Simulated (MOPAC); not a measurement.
System: H₂Cl, doublet: collinear Cl-H-H surface. Scanned: Cl-H distance and H-H distance.

Computed with AM1, unrestricted, heats of formation in MOPAC 23.2.5.

Energy in eV above the lowest grid point; x is the Cl-H distance (Å), y the H-H distance (Å).

```
|-...-+%@@@@@@|
|-...-+%@@@@@@|
|=:..-+#@@@@@@|
|=:..:+#@@@@@@|
|=:..:=+#%@@@@|
|=:..:-=+*####|
|+:...:--=++++|
|+:....::-====|
|+:..  ..:::::|
|*-..    ...::|
|#-:.     ....|
|%=:.      ...|
|@+-:.    ....|
```
Scale: ten equal steps from 0.0 (start of ' ') to 2.8 (end of '@'), in the order ' .:-=+*#%@'; the grid is unevenly spaced. Columns, left to right: x = 1.09, 1.20, 1.29, 1.36, 1.50, 1.66, 1.79, 1.92, 2.12, 2.39, 2.74, 3.24, 3.71. Rows, bottom to top: y = 0.63, 0.67, 0.74, 0.81, 0.87, 0.95, 1.00, 1.09, 1.21, 1.40, 1.55, 1.84, 2.15.

Values above 3 eV are shown as the top step.

Q: List the wells on the grid and the pass between the two lowest.

A: Points that lie below all their neighbours on the grid: x = 1.66, y = 0.74 (0.000 eV); x = 1.29, y = 1.84 (0.420 eV). The lowest path on the grid from the first to the second passes x = 1.29, y = 1.21 at 0.462 eV.
